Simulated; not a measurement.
Gas-phase enthalpy of formation at 298 K, by the atomisation route, of C=CC(F)(F)F (SMILES; C3H3F3, 3,3,3-trifluoroprop-1-ene). Geometries: B3LYP-D3(BJ)/def2-TZVP minima from the program, one conformer each, not searched for the lowest. Cores are frozen in the correlated levels unless marked. Open shells are spin-unrestricted. No spin-orbit coupling. Non-relativistic. Basis-set limits of correlation are two-point, X^-3; Hartree-Fock from the larger set. Thermal terms are rigid-rotor harmonic-oscillator values from B3LYP-D3(BJ) frequencies at 298.15 K and 1 atm. 1 Eh = 627.5095 kcal/mol.

```tsv
species	count	E, CCSD(T)/CBS(aug-cc-pVTZ,aug-cc-pVQZ) (Eh)	E, PBE/def2-TZVPD (Eh)	measured ΔHf at 0 K (kcal/mol)	H(298) - H(0) of the element (kcal/mol)
C=CC(F)(F)F	1	-415.30605	-415.38901	-	-
C atom	3	-37.78944	-37.79605	169.98	0.25
F atom	3	-99.66595	-99.67049	18.47	1.05
H atom	3	-0.49995	-0.49962	51.63	1.01
```

Molecule: zero-point energy 35.83, H(298) - H(0) 4.13 kcal/mol. The route leaves out scalar relativity and anharmonic zero-point terms, the atoms' spin-orbit terms, and in the frozen-core level the core correlation. Atomic data: G2/97 table in ASE.

Measured: -146.8 kcal/mol (CRC Handbook, as tabulated in the package chemicals). This is an older compilation, not checked against later work.

### Question
Work out De, D0 and ΔHf at 0 and 298 K at both levels, and their errors against the measured value.

### Answer

The atoms' values sum to 720.24 (0 K) and 6.93 (thermal), in kcal/mol.
- CCSD(T)/CBS(aug-cc-pVTZ,aug-cc-pVQZ): De = 903.63; D0 = 903.63 - 35.83 = 867.80; ΔHf(0 K) = 720.24 - 867.80 = -147.56; ΔHf(298 K) = -147.56 + 4.13 - 6.93 = -150.36; error -3.6.
- PBE/def2-TZVPD: De = 935.32; D0 = 935.32 - 35.83 = 899.49; ΔHf(0 K) = 720.24 - 899.49 = -179.25; ΔHf(298 K) = -179.25 + 4.13 - 6.93 = -182.05; error -35.2.
